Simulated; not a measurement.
System: dimethoxyborane, C$_{2}$H$_{7}$BO$_{2}$, net charge 0, singlet state. 
Coordinates optimised at B3LYP-D3(BJ)/def2-TZVP:
```
O
B 1 1.3595
O 2 1.3537 1 120.23
C 1 1.4199 2 122.05 3 -180.00
H 4 1.0909 1 109.03 2 -120.65
H 4 1.0909 5 108.84 1 118.82
H 4 1.0923 5 109.22 6 119.16
C 3 1.4263 2 120.99 1 0.00
H 8 1.0884 3 107.31 2 -180.00
H 8 1.0915 9 109.50 3 -120.51
H 8 1.0915 9 109.50 10 -118.99
H 2 1.1950 3 118.11 8 180.00
```
Charge 0, spin multiplicity 1.


Wanted: enthalpy of formation at 298 K (from the atomisation energy, B3LYP-D3(BJ)/def2-TZVP harmonic zero-point and thermal terms from the program, and the atoms' enthalpies of formation in the G2/97 table, which holds older values for B and Si; no spin-orbit terms, and no core term in the frozen-core levels), in eV. Correlated levels leave the core frozen unless marked. Open shells are spin-unrestricted. No spin-orbit coupling. Non-relativistic unless marked X2C. The coupled-cluster limit lacks core correlation, which all-electron functionals hold. Basis-set limits of correlation are two-point, X^-3; Hartree-Fock from the larger set. [CCSD(T)-MP2]/basis is that difference in the basis named.

```json
[
 {"level": "HF/cc-pVTZ", "program": "unnamed code", "enthalpy of formation at 298 K (eV)": "6.83"},
 {"level": "SVWN5/def2-TZVPD", "program": "unnamed code", "enthalpy of formation at 298 K (eV)": "-13.20"},
 {"level": "PBE-D3(BJ)/def2-TZVPD", "program": "unnamed code + dftd3", "enthalpy of formation at 298 K (eV)": "-6.92"},
 {"level": "PBE-D4/def2-TZVPD", "program": "unnamed code + dftd4", "enthalpy of formation at 298 K (eV)": "-6.92"},
 {"level": "r2SCAN-D3(BJ)/def2-TZVPD", "program": "unnamed code + dftd3", "enthalpy of formation at 298 K (eV)": "-6.11"},
 {"level": "PBE0/STO-3G", "program": "unnamed code", "enthalpy of formation at 298 K (eV)": "-14.50"},
 {"level": "BHLYP-D4/def2-TZVPD", "program": "unnamed code + dftd4", "enthalpy of formation at 298 K (eV)": "-4.54"}
]
```

Q: Predict the RI-MP2/CBS(cc-pVTZ,cc-pVQZ)+[CCSD(T)-MP2]/cc-pVTZ result.

A: -5.97 eV, so BHLYP-D4/def2-TZVPD differs from it by 1.43 eV.
